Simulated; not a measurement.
Input (CCSD(T)/def2-QZVPPD):
A basis named .json is the Basis Set Exchange file of that set.

Input:
```yaml
crystal:
  periodic: [false, false, false]
  atoms:
    - {symbol: C, position_ang: [0.00940108, 0.00315426, 0.10262029]}
    - {symbol: H, position_ang: [-0.01915108, 0.98625848, -0.33929582]}
    - {symbol: H, position_ang: [-0.03725541, -1.00518403, -0.27642595]}
basis:
  gaussian:
    orbitals: def2-QZVPPD.json
total_charge: 1
magnetization: {spin_polarized: true, initial_magnetization: 1}
correlation: {method: ccsd_t, electrons: outside_noble_gas}
```

Output:

```
Functional definition: HF
integrals: 0.37 GiB planned
738 factors; integrals over basis functions are off by at most 8.9e-4 eV
mean field: 0.25 GiB planned
mean field evaluation 1: about -1049.3911 eV, gradient 9.4e0 eV
mean field evaluation 2: about -1049.3912 eV, gradient 9.4e0 eV
mean field evaluation 4: about -1049.9177 eV, gradient 8.1e-1 eV
mean field evaluation 8: about -1049.9276 eV, gradient 6.7e-5 eV
mean field evaluation 16: about -1049.9260 eV, gradient 3.0e-1 eV
mean field evaluation 32: about -1048.7963 eV, gradient 6.6e-3 eV
mean field -1049.92756941 eV, -38.5841265094 hartree, gradient 1.9e-6 eV, S^2 0.755151; 3 other end points of the search recorded, 0 dependent functions left out
determinant -1049.92756941 eV, -38.5841265094 hartree, with singles and doubles -1053.29381680 eV, -38.7078338191 hartree
determinant -1048.79626609 eV, -38.5425518792 hartree, with singles and doubles -1052.27476366 eV, -38.6703843070 hartree
1 core orbitals not correlated
reference -1049.92756941 eV, -38.5841265094 hartree; 3, 2 occupied and 125, 126 virtual orbitals, 738 factors
second order -2.75963643 eV of doubles, -0.00000000 eV of singles
coupled cluster: 0.89 GiB planned
cycle   1  -3.24541512 eV  change   -3.5e-1 eV  update   1.4e-2
cycle   2  -3.25506434 eV  change   -9.6e-3 eV  update   3.6e-3
cycle   3  -3.25705078 eV  change   -2.0e-3 eV  update   1.4e-3
cycle   4  -3.25786518 eV  change   -8.1e-4 eV  update   4.2e-4
cycle   5  -3.25795730 eV  change   -9.2e-5 eV  update   1.3e-4
cycle   6  -3.25797360 eV  change   -1.6e-5 eV  update   4.6e-5
cycle   7  -3.25798721 eV  change   -1.4e-5 eV  update   1.3e-5
cycle   8  -3.25798959 eV  change   -2.4e-6 eV  update   3.8e-6
perturbative correction -0.06374965 eV, -0.0023427564 hartree
Total energy: -1053.24930865 eV, -38.7061981749 hartree
```

This state (charge 1, doublet) is run at the relaxed geometry of the species with charge 0 and multiplicity 3.
